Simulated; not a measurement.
Program: an electronic-structure code.

The input (input.yaml):

```yaml
crystal:
  periodic: [false, false, false]
  atoms:
    - { symbol: Al, position_ang: [-0.020641, 1.9e-05, -0.011935] }
    - { symbol: H, position_ang: [-0.067727, -0.42518, 1.531441] }
    - { symbol: H, position_ang: [1.292438, 0.425214, -0.824369] }
    - { symbol: "N", position_ang: [-1.57879, -3.1e-05, -0.911542] }
    - { symbol: H, position_ang: [-2.489232, -0.249695, -0.515642] }
    - { symbol: H, position_ang: [-1.691148, 0.249672, -1.897954] }
magnetization:
  spin_polarized: true
  initial_magnetization: 1
basis:
  gaussian: { orbitals: cc-pVDZ }
hamiltonian:
  xc: pbe
md:
  timestep: 0.5
  n_steps: 25
  ensemble: nve
  temperature: 300.0
  initial_velocities: maxwell_boltzmann
  seed: 268461
```

Run as:

```bash
$ dft run input.yaml --threads 1 --pin off --max-ram 2048MiB --backend cpu --events-out ev --progress --plain --runs-dir out
```

Task: What does the program answer?

Result: The input was rejected before any iteration.

```
Error: a molecule whose nuclei and cores have a total charge of 24 cannot have a net charge of 0 together with 1 unpaired electrons
```

Run time: the PBE/cc-pVDZ dynamics run behind this (6 atoms in its input) lasted 0.09 s of wall time on one thread of AMD EPYC 7R43 (Zen 3). The host was shared, so the time is rough. The program was a development build.
